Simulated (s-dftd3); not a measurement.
dihydrogen (H₂), singlet, at the geometry of the source list; s-dftd3 1.4.0 with D3(zero) for b97d.

The s-dftd3 input:
```
$ s-dftd3 mol.xyz --zero b97d --json dftd3.json --noedisp --grad

# file mol.xyz
2

H      0.00000000     0.00000000     0.36858300
H      0.00000000     0.00000000    -0.36858300
```

It wrote (shortened):

```
-----------------------------------
 s i m p l e   D F T - D 3  v1.4.0
-----------------------------------

Zero (Chai-Head-Gordon) damping: b97d-D3(0)
--------------------
  s6         1.0000
  s8         0.9090
  s9         0.0000
 rs6         0.8920
 rs8         1.0000
 alp        14.0000
--------------------

Dispersion energy:      -1.0083985093217E-07 Eh

Gradient norm:           8.5133128497406E-07 Eh/a0
--------------------------------------------------
     #    Z           dE/dx      dE/dy      dE/dz
--------------------------------------------------
     1    1 H     0.000E+00  0.000E+00 -6.020E-07
     2    1 H     0.000E+00  0.000E+00  6.020E-07
--------------------------------------------------

Virial:
--------------------------------------------------
      component           x          y          z
--------------------------------------------------
          x       0.000E+00  0.000E+00  0.000E+00
          y       0.000E+00  0.000E+00  0.000E+00
          z       0.000E+00  0.000E+00 -8.386E-07
--------------------------------------------------

[Info] JSON dump of results written to 'dftd3.json'
```
